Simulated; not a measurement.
Job for the program: R-CCSD(T)/def2-TZVPP on H2, 2S+1 = 1, a spin state set in the input, which need not be the lowest, a point of a bond scan (R = 0.745 Å).

Input:
```yaml
crystal:
  periodic: [false, false, false]
  atoms:
    - {symbol: H, position_ang: [0.00000000, 0.00000000, 0.00000000]}
    - {symbol: H, position_ang: [0.00000000, 0.00000000, 0.74536100]}
basis:
  gaussian:
    orbitals: def2-TZVPP
magnetization: {spin_polarized: false}
correlation: {method: ccsd_t, electrons: valence}
output: {orbitals: {seedname: ./end}}
```

Question: What total energy does the run end on?

Answer: -1.1723 hartree (reference determinant -1.1329, T1 diagnostic 0.006).
